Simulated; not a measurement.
# CH3⁺, singlet: the ladder up to full CI

Geometry: a point of a stretch scan, not a stationary point.

```yaml
atoms:
  - { symbol: C, position_ang: [0.0611, 0.1090, -0.0003] }
  - { symbol: H, position_ang: [1.1542, 0.1229, -0.0006] }
  - { symbol: H, position_ang: [-0.4975, 1.0487, -0.0031] }
  - { symbol: H, position_ang: [-1.3847, -2.4704, 0.0079] }
```

Basis cc-pVDZ. Correlated methods freeze the noble-gas cores, which leaves 6 electrons in 28 orbitals. R marks a restricted (for open shells ROHF) determinant, U an unrestricted one. Active spaces: valence = (6e, 7o) chosen from the atoms' valence shells; pair = (2e, 2o) about the gap.

Full CI is exact within this basis and frozen core; it isn't the basis-set limit. The frozen core follows each run's orbitals, which can shift R against U totals by a few meV.

Unrestricted rows (U) aren't spin-pure: their determinants' ⟨S²⟩ exceeds S(S+1) by up to 0.98, so they mix in states of higher spin.

```
UHF ⟨S²⟩                          : 0.975
T1 diagnostic (RCCSD)             : 0.1329
largest doubles amplitude (RCCSD) : 0.639
```

```
                            level  E − E(full CI) (meV)  share of correlation (%)  wall time
                              RHF                  5565                      0.00          –
                              UHF                  2822                     49.30          –
                             RMP2                  1695                     69.55          –
                             UMP2                   753                     86.47          –
                             CISD                   917                     83.52     0.42 s
                           RCCSD*                   304                     94.54          –
                            UCCSD                   151                     97.29          –
                        RCCSD(T)*                  -130                    102.34     0.42 s
                         UCCSD(T)                   102                     98.16      1.1 s
                         BCCD(T)*                    13                     99.77     0.45 s
                          RCCSDT*                    16                     99.71          –
                          UCCSDT*                    13                     99.76          –
                       RCCSDT(Q)*                    -7                    100.12      1.2 s
                       UCCSDT(Q)*                    -1                    100.02      3.3 s
                         RCCSDTQ*                     1                     99.99       16 s
              CASSCF (pair space)                  2760                     50.42          –
              NEVPT2 (pair space)                   631                     88.66     0.12 s
              MRCISD (pair space)                   110                     98.02          –
            MRCISD+Q (pair space)                    -8                    100.14     0.24 s
           CASSCF (valence space)                  1546                     72.21          –
           NEVPT2 (valence space)                   368                     93.38     0.42 s
           MRCISD (valence space)                    39                     99.29          –
         MRCISD+Q (valence space)                     6                     99.90      0.9 s
MRCISD+Q(relaxed) (valence space)                   -14                    100.24      1.1 s
```

An asterisk marks runs whose energy the program itself flagged as in doubt.

The correlation energy at full CI, counted from RHF, is -5.565 eV. That run took 8 s on 1 thread of Intel Xeon Platinum 8488C, shared host over 2,701,046 determinants.

Times hold each run's SCF and search for its determinant on a shared host, so for small cases they say little of a method's own cost; they ran on 1 thread of Intel Xeon Platinum 8488C.

More than 5 meV below full CI, which no variational method can be: RCCSD(T), RCCSDT(Q), MRCISD+Q (pair space), MRCISD+Q(relaxed) (valence space).

The full-CI state has the irrep A1 of C2v, in the program's axes.

Natural occupations of full CI about the gap: 1.960 1.959 1.403 0.587 0.022 0.020 0.017 0.006 0.006 0.006; effectively unpaired electrons, Σ n²(2−n)², 1.41. No single determinant describes this state well, so single-reference rows can miss without a flag.
